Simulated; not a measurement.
# Step by step: cohesive energy of Os (hcp, P6₃/mmc) (energy to part it into free atoms)

We look at the cohesive energy of Os (hcp, P6₃/mmc) (energy to part it into free atoms). Reaction: Os (hcp) → Os (atom). The value is per atom of the solid.

An isolated Os atom (quintet) in a box of 11 × 11 × 12 Å.

Setting: static, neutral cells (PAW) whose structures rest at the PBE level. The program runs with its PAW set soft_1. Other levels take these structures, unless marked own geometry. A dispersion term (D3(BJ), or D4 for r2SCAN) was computed beside these levels and is taken off wherever the name lacks it. The runs are scalar-relativistic, without spin-orbit coupling.

Total energies of the cells in eV, at zero smearing width. They compare only within one column; the weights balance every element.

```csv
cell,atoms,weight,PBE,r2SCAN (own geometry)
Os (hcp),2,−1,-22771.84183,-22797.64394
Os (atom),1,+2,-11377.51431,-11390.70726
```

PBE: − (-22771.84183) + 2 × (-11377.51431) = 16.813 eV; dividing by 2 atoms gives 8.41 eV/atom.

r2SCAN (own geometry): − (-22797.64394) + 2 × (-11390.70726) = 16.229 eV; dividing by 2 atoms gives 8.11 eV/atom.
